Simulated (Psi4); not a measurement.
# SiHCl (SMILES [SiH]Cl) at MP2/cc-pVTZ

Aim: the vertical singlet–triplet gap of SiHCl at MP2/cc-pVTZ, from 2 runs. 

Program for the calculation: Psi4 1.11.

5 further runs of the same task are left out: 3 that didn't finish, 2 set aside as unsound or not needed.

**1. Starting point**

SiHCl has 3 atoms, charge 0, and is taken as a singlet. As SMILES, `[SiH]Cl`. Geometry: relaxed at PBE0-D4/def2-TZVP.

Bond lengths: Si1–Cl2 2.077 Å, Si1–H3 1.529 Å. Angles: Cl2–Si1–H3 94.7°.

**2. The energy at MP2/cc-pVTZ**

calc.in

```
memory 2200 mb

molecule molecule1 {
  0 1
  Si    -1.03613683     1.07897693    -0.44202584
  Cl     2.41019449     0.66673317     1.39127306
  H     -1.37407656    -1.74571010    -0.94924723
  units au
  symmetry c1
}

set basis cc-pVTZ
set puream true
set e_convergence 1e-09
set d_convergence 1e-08
set scf_type pk
set num_frozen_docc 10
set mp2_type conv

e_tot, wfn = energy('mp2', return_wfn=True)
```

The run is started by

```sh
$ psi4 -i calc.in -o calc.out -n 1
```

calc.out:

```text
[...]
  Running in c1 symmetry.
[...]
  Nuclear repulsion =   68.835516131216565
[...]
  Multiplicity = 1
[...]
  Nalpha       = 16
  Nbeta        = 16
[...]
    Number of basis functions: 82
[...]
   @RHF iter   1:  -749.02609986045218   -5.00500e-01   2.00139e-03 ADIIS/DIIS
[...]
   @RHF iter  10:  -749.04104233319481   -3.69482e-11   9.81629e-09 DIIS
[...]
    Orbital Energies [Eh]
    ---------------------
    Doubly Occupied:
       1A   -104.831727     2A    -68.841709     3A    -10.558397
       4A     -8.024655     5A     -8.023891     6A     -8.023458
       7A     -6.183786     8A     -4.285576     9A     -4.285163
      10A     -4.283762    11A     -1.097498    12A     -0.672882
      13A     -0.520512    14A     -0.479794    15A     -0.472788
      16A     -0.348676
[...]
  @RHF Final Energy:  -749.04104233319481
   => Energetics <=
    Nuclear Repulsion Energy =             68.8355161312165649
    One-Electron Energy =               -1173.8845709351976438
    Two-Electron Energy =                 356.0080124707862979
    Total Energy =                       -749.0410423331948095
[...]
 Multipole Moments:
 ------------------------------------------------------------------------------------
     Multipole            Electronic (a.u.)      Nuclear  (a.u.)        Total (a.u.)
 ------------------------------------------------------------------------------------
 L = 1.  Multiply by 2.5417464519 to convert [e a0] to [Debye]
 Dipole X            :          1.7206666           -2.2079082           -0.4872416
 Dipole Y            :          1.1206300           -1.2013293           -0.0806993
 Dipole Z            :          0.0000000           -0.0000000            0.0000000
 Magnitude           :                                                    0.4938793
[...]
	SCS-MP2 Total Energy (a.u.)        :  -749.33230843934359
	SOS-MP2 Total Energy (a.u.)        :  -749.31115624172605
	SCSN-MP2 Total Energy (a.u.)       :  -749.15272593661552
[...]
	SOS-PI-MP2 Total Energy (a.u.)     :  -749.35617522648124
[...]
	MP2 Total Energy (a.u.)            :  -749.32959384982348
[...]
```

Wall time 39 s (1 thread of Intel Xeon at 2.50GHz (Skylake/Cascade Lake), shared host); peak memory 0.48 GiB.

**3. The triplet at the same level**

input.json

```json
{
 "schema_name": "qcschema_input",
 "schema_version": 1,
 "molecule": {
  "schema_name": "qcschema_molecule",
  "schema_version": 2,
  "symbols": ["Si", "Cl", "H"],
  "geometry": [-1.03613683, 1.07897693, -0.44202584, 2.41019449, 0.66673317, 1.39127306, -1.37407656, -1.7457101, -0.94924723],
  "molecular_charge": 0,
  "molecular_multiplicity": 3,
  "fix_symmetry": "c1",
  "fix_com": true,
  "fix_orientation": true
 },
 "driver": "energy",
 "model": {
  "method": "mp2",
  "basis": "cc-pVTZ"
 },
 "keywords": {
  "reference": "uhf",
  "puream": true,
  "e_convergence": 1e-09,
  "d_convergence": 1e-08,
  "scf_type": "pk",
  "num_frozen_docc": 10,
  "mp2_type": "conv",
  "maxiter": 100
 }
}
```

The run is started by

```sh
$ psi4 --qcschema input.json -n 1 --memory 2200MB
```

stdout:

```text
[...]
  Running in c1 symmetry.
[...]
  Nuclear repulsion =   68.835516131216565
[...]
  Multiplicity = 3
[...]
  Nalpha       = 17
  Nbeta        = 15
[...]
    Number of basis functions: 82
[...]
   @UHF iter   1:  -748.97272457911993   -4.47125e-01   2.22005e-03 DIIS/ADIIS
[...]
   @UHF iter  15:  -749.00313261272231   -8.52651e-12   7.88875e-09 DIIS
[...]
   @S^2 Observed:                2.008480458E+00
[...]
    Orbital Energies [Eh]
    ---------------------
    Alpha Occupied:
       1A   -104.830485     2A    -68.850123     3A    -10.556696
       4A     -8.024516     5A     -8.022893     6A     -8.021552
       7A     -6.195179     8A     -4.307006     9A     -4.301010
      10A     -4.294447    11A     -1.100211    12A     -0.719985
      13A     -0.533113    14A     -0.495205    15A     -0.490040
      16A     -0.422484    17A     -0.308213
    Alpha Virtual:
      18A      0.088707    19A      0.139614    20A      0.249580
      21A      0.288152    22A      0.299547    23A      0.318495
      24A      0.321945    25A      0.344250    26A      0.358770
[...]
  @UHF Final Energy:  -749.00313261272231
   => Energetics <=
    Nuclear Repulsion Energy =             68.8355161312165649
    One-Electron Energy =               -1173.7750071037301041
    Two-Electron Energy =                 355.9363583597913134
    Total Energy =                       -749.0031326127223110
  UHF NO Occupations:
  HONO-2 :   15  A 1.9972784
  HONO-1 :   16  A 1.0000000
[...]
 Multipole Moments:
 ------------------------------------------------------------------------------------
     Multipole            Electronic (a.u.)      Nuclear  (a.u.)        Total (a.u.)
 ------------------------------------------------------------------------------------
 L = 1.  Multiply by 2.5417464519 to convert [e a0] to [Debye]
 Dipole X            :        -25.7143107           25.0933142           -0.6209966
 Dipole Y            :        -24.4945311           24.6944308            0.1998997
 Dipole Z            :        -16.8300196           16.5140330           -0.3159865
 Magnitude           :                                                    0.7248752
[...]
	SCS-MP2 Total Energy (a.u.)        :  -749.26713778562714
	SOS-MP2 Total Energy (a.u.)        :  -749.24517298803630
	SCSN-MP2 Total Energy (a.u.)       :  -749.11910674400224
[...]
	SOS-PI-MP2 Total Energy (a.u.)     :  -749.28551305058863
[...]
	MP2 Total Energy (a.u.)            :  -749.27072731825660
[...]
```

The result, in JSON:

```text
{
 "driver": "energy",
 "model": {
  "method": "mp2",
  "basis": "cc-pVTZ"
 },
 "success": true,
 "return_result": -749.2707273182566,
 "properties": {
  "calcinfo_nbasis": 82,
  "calcinfo_nmo": 82,
  "calcinfo_nalpha": 17,
  "calcinfo_nbeta": 15,
  "calcinfo_natom": 3,
  "nuclear_repulsion_energy": 68.83551613121656,
  "return_energy": -749.2707273182566,
  "scf_one_electron_energy": -1173.77500710373,
  "scf_two_electron_energy": 355.9363583597913,
  "scf_dipole_moment": [-0.6209965787414795, 0.1998996843183427, -0.315986535264166],
  "scf_total_energy": -749.0031326127223,
  "scf_iterations": 15,
  "mp2_same_spin_correlation_energy": -0.06589439277267524,
  "mp2_opposite_spin_correlation_energy": -0.20170031276166667,
  "mp2_singles_energy": 0.0,
  "mp2_doubles_energy": -0.2675947055343419,
  "mp2_correlation_energy": -0.2675947055342931,
  "mp2_total_energy": -749.2707273182566
 }
}
```

It took 42 s on 1 thread of Intel Xeon at 2.50GHz (Skylake/Cascade Lake), shared host; peak memory 0.48 GiB.

**4. What came out**

At MP2/cc-pVTZ, 10 core orbitals frozen:

| quantity | value |
| --- | --- |
| singlet: total energy | -749.32959 Eh |
| singlet: HOMO energy (Hartree–Fock orbitals) | -9.49 eV |
| singlet: LUMO energy (Hartree–Fock orbitals) | 0.26 eV |
| singlet: HOMO–LUMO gap (Hartree–Fock orbitals) | 9.75 eV |
| singlet: correlation energy (10 core orbitals frozen) | -288.6 mEh |
| triplet: total energy | -749.27073 Eh |
| triplet: HOMO energy (Hartree–Fock orbitals) (highest over α and β) | -8.39 eV |
| triplet: LUMO energy (Hartree–Fock orbitals) (lowest over α and β) | -0.45 eV |
| triplet: correlation energy (10 core orbitals frozen) | -267.6 mEh |
| triplet: ⟨S²⟩ of the reference determinant | 2.008 |
| vertical energy of the triplet above the singlet | 1.602 eV |

**Reading.** At this shape the triplet lies 1.60 eV (37 kcal/mol) above the singlet.
